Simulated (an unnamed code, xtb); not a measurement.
**Redistribution: C2H4F2O + CH4O → CH2F2O + C2H6O**

Species: C2H4F2O `COC(F)F`, singlet; CH4O (methanol) `CO`, singlet; CH2F2O `OC(F)F`, singlet; C2H6O (dimethyl ether) `COC`, singlet. The partners trade CH3 for H; both sit on O, so the bond types are kept.

Shapes, held fixed at every level: PBE0-D4/def2-TZVP. Flexible molecules stand in one conformer, not always the lowest. Programs: unnamed code, xtb 6.7.1. The zero-point and thermal change to 298 K, harmonic and unscaled (PBE0-D4/def2-TZVP), is -0.5 kJ/mol.

Task: Estimate ΔH(298 K) of this reaction.

Result: The highest level, CCSD(T)/CBS estimate, gives ΔH(298 K) = -13.6 kJ/mol; the levels span -20.2 to -13.6. The column of differences is taken from that level and isn't an error. No measured value is set beside it here. The CBS estimate extrapolates MP2 from def2-TZVPP and def2-QZVPP and adds CCSD(T) − MP2 in the triple-zeta set, cores frozen. Core time is wall time times threads, on shared x86 and Arm servers, and rough.

```tsv
level	kind	ΔH(298 K) (kJ/mol)	less CCSD(T)/CBS estimate	core time (sum over the molecules)
GFN0-xTB	semi-empirical	-20.2	-6.6	–
PBE-D4/def2-TZVPP	GGA	-17.3	-3.7	20 s
PBE0-D4/def2-TZVPP	global hybrid	-16.4	-2.8	22 s
wB97X-V/def2-TZVPP	range-separated hybrid	-15.1	-1.5	58 s
CCSD(T)/def2-SVP	coupled cluster or CI	-19.9	-6.3	29 s
CCSD/def2-SVP	coupled cluster or CI	-19.6	-6.0	–
CCSD(T)/def2-TZVPP	coupled cluster or CI	-15.0	-1.4	12 min
CCSD/def2-TZVPP	coupled cluster or CI	-14.7	-1.1	–
CCSD(T)/CBS estimate	coupled cluster or CI	-13.6	0.0	17 min
```

Timing: on 1 to 4 threads of various AMD EPYC, Arm Neoverse and Intel Xeon processors (where recorded), plus one NVIDIA H100 GPU for 2 of the runs. Some hosts and some GPUs were shared, and the unnamed code was a development build.
